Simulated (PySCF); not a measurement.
# BH2 (boron dihydride): UHF/6-31G(d) (density fitting with cc-pvqz-jkfit, spherical functions)

What is the energy difference between two shapes of BH2 (boron dihydride) at UHF/6-31G* (density fitting with cc-pvqz-jkfit, spherical functions)? The job is set up through a Python script.

Program for the calculation: PySCF 2.14.0.

5 further runs of the same task are left out: 5 set aside as unsound or not needed.

## 1. The molecule

BH2 has 3 atoms, charge 0, and is taken as a doublet. As SMILES, `[BH2]`. The shape is that of a GFN2-xTB symmetrised optimisation.

Bond lengths: B1–H2 1.159 Å, B1–H3 1.159 Å. Angles: H2–B1–H3 128.4°.

## 2. The harmonic vibrations at UHF/6-31G(d) (density fitting with cc-pvqz-jkfit, spherical functions)

input.py reads:

```python
from pyscf import gto, scf, symm
from pyscf.hessian import thermo

mol = gto.M(
    atom='''
B      0.061960    -0.039192     0.030325
H      0.079166     1.112379     0.162681
H     -0.743739    -0.692015    -0.487941
''',
    spin=1,
    basis='6-31g*',
    max_memory=1860,
    verbose=3,
)

calc0 = scf.UHF(mol)
calc0 = calc0.density_fit(auxbasis='cc-pvqz-jkfit')
calc0.kernel()
if not calc0.converged:
    calc0 = calc0.newton().run(calc0.mo_coeff, calc0.mo_occ)

etot = calc0.e_tot
print('Final energy', etot)
hess = calc0.Hessian().kernel()
modes = thermo.harmonic_analysis(mol, hess)
thermo.dump_normal_mode(mol, modes)
symm.geom.TOLERANCE = 1e-3  # for the symmetry number
th = thermo.thermo(calc0, modes['freq_au'], 800, 101325)
thermo.dump_thermo(mol, th)
```

The run is started by

```bash
OMP_NUM_THREADS=1 python input.py
```

Log:

```text
converged SCF energy = -25.7485026270431  <S^2> = 0.752306  2S+1 = 2.0023047
Final energy -25.74850262704314
Mode                                 0                   1                   2
Irrep
Freq [cm^-1]                     1045.5406           2902.1124           3063.8197
Reduced mass [au]                   1.1391              1.0364              1.1442
Force const [Dyne/A]                0.7336              5.1431              6.3283
Char temp [K]                    1504.3001           4175.4936           4408.1543
Normal mode                   x     y     z       x     y     z       x     y     z
       0   B                 0.08 -0.05  0.04    0.04 -0.03  0.02   -0.04 -0.10 -0.03
       1   H                -0.58  0.02 -0.32    0.03  0.69  0.09    0.01  0.65  0.07
       2   H                -0.33  0.55 -0.13   -0.47 -0.41 -0.31    0.46  0.37  0.29
temperature 800.0000 [K]
pressure 101325.00 [Pa]
Rotational constants [GHz] 1167.10176 230.17967 192.26126
Symmetry number 2
Zero-point energy (ZPE) 0.01597 [Eh]   41937.920 [J/mol]
                           tot       elec      trans        rot        vib
Entropy [J/mol/K]       230.414      5.763    161.083     58.876      4.691
Cv [J/mol/K]             33.456      0.000     12.472     12.472      8.512
Cp [J/mol/K]             41.770      0.000     20.786     12.472      8.512
Internal energy [J/mol]                      9977.352   9977.352  44526.830
Internal energy [Eh]   -25.72394  -25.74850
Enthalpy [J/mol]                            16628.920   9977.352  44526.830
Enthalpy [Eh]          -25.72141
Gibbs free energy [J/mol]                  -112237.688 -37123.769  40774.014
Gibbs free energy [Eh] -25.79162
```

It took 1.2 s on 1 thread of Arm Neoverse V1, shared host; peak memory 0.14 GiB.

## 3. The distorted shape

calc.py reads:

```python
from pyscf import gto, symm
from pyscf.hessian import thermo

mol = gto.Mole()
mol.atom = 'B 0.233660 -0.182612 0.127643; H 0.289099 0.990201 0.258158; H -0.541545 -0.795401 -0.396316'
mol.spin = 1
mol.basis = '6-31g*'
mol.max_memory = 1860
mol.verbose = 3
mol.build()

mf = mol.UHF()
mf = mf.density_fit(auxbasis='cc-pvqz-jkfit')
mf.kernel()
if not mf.converged:
    mf = mf.newton().run(mf.mo_coeff, mf.mo_occ)

e_final = mf.e_tot
print('E(%s) = %.9f' % ('HF', e_final))
hess = mf.Hessian().kernel()
modes = thermo.harmonic_analysis(mol, hess)
thermo.dump_normal_mode(mol, modes)
symm.geom.TOLERANCE = 1e-3  # for the symmetry number
th = thermo.thermo(mf, modes['freq_au'], 800, 101325)
thermo.dump_thermo(mol, th)
```

The run is started by

```bash
OMP_NUM_THREADS=1 python calc.py
```

Log:

```text
converged SCF energy = -25.7467354066398  <S^2> = 0.75235075  2S+1 = 2.0023494
E(HF) = -25.746735407
Mode                                 0                   1                   2
Irrep
Freq [cm^-1]                      989.4695           2807.8800           3313.0064
Reduced mass [au]                   1.1398              1.0689              1.1069
Force const [Dyne/A]                0.6575              4.9654              7.1582
Char temp [K]                    1423.6264           4039.9142           4766.6786
Normal mode                   x     y     z       x     y     z       x     y     z
       0   B                -0.08  0.06 -0.04    0.01 -0.08 -0.00   -0.06 -0.06 -0.04
       1   H                 0.55 -0.04  0.33    0.06  0.94  0.11    0.00  0.14  0.01
       2   H                 0.32 -0.58  0.15   -0.12 -0.12 -0.08    0.64  0.52  0.44
temperature 800.0000 [K]
pressure 101325.00 [Pa]
Rotational constants [GHz] 1213.42729 232.55926 195.15656
Symmetry number 1
Zero-point energy (ZPE) 0.01620 [Eh]   42529.373 [J/mol]
                           tot       elec      trans        rot        vib
Entropy [J/mol/K]       236.233      5.763    161.083     64.373      5.014
Cv [J/mol/K]             33.515      0.000     12.472     12.472      8.572
Cp [J/mol/K]             41.830      0.000     20.786     12.472      8.572
Internal energy [J/mol]                      9977.352   9977.352  45251.125
Internal energy [Eh]   -25.72190  -25.74674
Enthalpy [J/mol]                            16628.920   9977.352  45251.125
Enthalpy [Eh]          -25.71937
Gibbs free energy [J/mol]                  -112237.688 -41520.912  41240.279
Gibbs free energy [Eh] -25.79135
```

It took 1.2 s on 1 thread of Arm Neoverse V1, shared host; peak memory 0.14 GiB.

## 4. What came out

At UHF/6-31G* (density fitting with cc-pvqz-jkfit, spherical functions):

| quantity | value |
| --- | --- |
| first shape: total energy | -25.74850 Eh |
| first shape: dipole moment | 0.27 D |
| first shape: HOMO energy (highest over α and β) | -9.37 eV |
| first shape: LUMO energy (lowest over α and β) | 2.07 eV |
| first shape: ⟨S²⟩ | 0.752 |
| first shape: lowest harmonic wavenumber | 1046 cm⁻¹ |
| first shape: highest harmonic wavenumber | 3064 cm⁻¹ |
| first shape: zero-point energy | 41.9 kJ/mol |
| first shape: ideal-gas entropy at 800 K (symmetry number 2 as used) | 55.1 cal/(mol K) |
| distorted shape: total energy | -25.74674 Eh |
| distorted shape: dipole moment | 0.29 D |
| distorted shape: HOMO energy (highest over α and β) | -9.33 eV |
| distorted shape: LUMO energy (lowest over α and β) | 2.08 eV |
| distorted shape: ⟨S²⟩ | 0.752 |
| distorted shape: lowest harmonic wavenumber | 989 cm⁻¹ |
| distorted shape: highest harmonic wavenumber | 3313 cm⁻¹ |
| distorted shape: zero-point energy | 42.5 kJ/mol |
| distorted shape: ideal-gas entropy at 800 K (symmetry number 1 as used) | 56.5 cal/(mol K) |
| energy change with the atoms displaced | 0.048 eV |

What this shows: With the atoms displaced the energy rises by 0.05 eV (4.6 kJ/mol). The first shape isn't relaxed at this level, so the change isn't measured from a minimum. All 3 modes (first shape) are real. The vibrations (first shape) are taken at a shape not relaxed at this level, so they aren't the harmonic values of a minimum. All 3 modes (distorted shape) are real. The vibrations (distorted shape) are taken at a shape not relaxed at this level, so they aren't the harmonic values of a minimum.
